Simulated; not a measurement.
The first iterations of a band of CH₈AlN (11 atoms, charge 0, multiplicity 1).

Computed with RKS PBE-D4/6-31G* in the program.

```json
{
  "movable images": "5",
  "climbing image": "yes",
  "spring": "5.0 eV/Å²",
  "optimiser": "quadratic models (default)",
  "start path": "through a guess of the saddle point",
  "force threshold": "0.05 eV/Å",
  "iteration limit": "60",
  "end points": "relaxed"
}
```

Initial state:

```xyz
11
Properties=species:S:1:pos:R:3
Al -0.074 -0.238 0.433
C 0.067 0.439 2.300
H -0.834 0.225 2.907
H 0.939 0.029 2.845
H 0.189 1.538 2.310
H 1.277 -0.289 -0.466
H -1.465 0.011 -0.366
N -0.288 -2.299 0.751
H -0.418 -2.791 -0.141
H 0.539 -2.702 1.208
H -1.102 -2.511 1.342
```

Final state:

```xyz
11
Properties=species:S:1:pos:R:3
Al 0.060 -0.793 -0.243
C -0.179 0.230 2.787
H -0.881 0.456 3.605
H 0.854 0.420 3.113
H -0.419 0.885 1.932
H 1.550 -0.218 -0.153
H -1.237 0.062 -0.632
N -0.163 -2.552 0.017
H -1.055 -3.040 -0.051
H 0.587 -3.206 0.236
H -0.287 -0.832 2.510
```

| iteration | highest image above the first end (eV) | largest band force component (eV/Å) |
| --- | --- | --- |
| 1 | 5.170 | 11.766 |
| 2 | 3.241 | 3.226 |
| 3 | 2.334 | 1.303 |
| 4 | 1.829 | 1.663 |
| 5 | 1.582 | 1.099 |

Question: Does the band converge within its limit, and where does its top end?

Answer: The forces met the threshold. It ended after 15 iterations with the highest image 1.273 eV above the first end. A vibrational analysis at the climbing image gives one clearly imaginary mode, 1315i cm⁻¹: a first-order saddle point. The orbitals stay closed-shell, which can raise the energy where a bond breaks towards radicals; this wasn't checked here.

The run took 2.5 min on 1 thread of Arm Neoverse V2, on a shared host, peak memory 0.1 GiB.
